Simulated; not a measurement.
Job for the program: R-RI-MP2/aug-cc-pVTZ on H2O (SMILES O) with ghost functions, monomers drawn apart or pushed together. Files ending in .json are basis or fitting sets from the Basis Set Exchange.

Input:
```yaml
crystal:
  periodic: [false, false, false]
  atoms:
    - {symbol: O, position_ang: [-0.36077094, 0.67969929, 3.72693993]}
    - {symbol: H, position_ang: [0.01292222, 0.12434259, 4.42012552]}
    - {symbol: H, position_ang: [-1.26553058, 0.86518381, 4.00185883]}
basis:
  gaussian:
    orbitals: aug-cc-pVTZ
    fitting: {mean_field: def2-universal-JKFIT, correlation: aug-cc-pVTZ-RIFIT.json}
    ghost_atoms:
      - {symbol: O, position_ang: [-0.44824870, -0.98185870, 1.02826451]}
      - {symbol: Ga, position_ang: [0.38575375, -0.38299469, -0.43807130]}
      - {symbol: H, position_ang: [-0.36309947, -0.40264646, 1.80230784]}
      - {symbol: H, position_ang: [0.24030760, -1.32181315, -1.67653740]}
      - {symbol: H, position_ang: [1.16036568, 0.97718944, -0.36172285]}
magnetization: {spin_polarized: false}
correlation: {method: mp2, electrons: outside_noble_gas}
scf: {lower_state_search: off}
```

The head of its log:

```
WARN dft: RAYON_NUM_THREADS=1 ignored (pool sized by the plan → 1); use --threads N
Functional definition: HF
these checks for a lower state are left out or cut short: stability, starts, cluster_reference, orbital_swaps, neighbouring_geometries, increment
integrals: 0.25 GiB planned
510 factors; integrals over basis functions are off by at most 1.2e0 eV
mean field: 0.43 GiB planned
mean field evaluation 1: about -2067.8269 eV, gradient 3.4e1 eV
mean field evaluation 2: about -2068.9711 eV, gradient 2.2e1 eV
mean field evaluation 4: about -2069.7034 eV, gradient 3.3e-1 eV
mean field -2069.70394574 eV, -76.0602171104 hartree, gradient 1.0e-6 eV, S^2 0.000000; 0 other end points of the search recorded, 0 dependent functions left out
1 core orbitals not correlated
633 factors; their error is unknown
reference -2069.70394574 eV, -76.0602171104 hartree; 4, 4 occupied and 261, 261 virtual orbitals, 633 factors
```

Q: Predict the final total energy.

A: -76.3293 hartree.
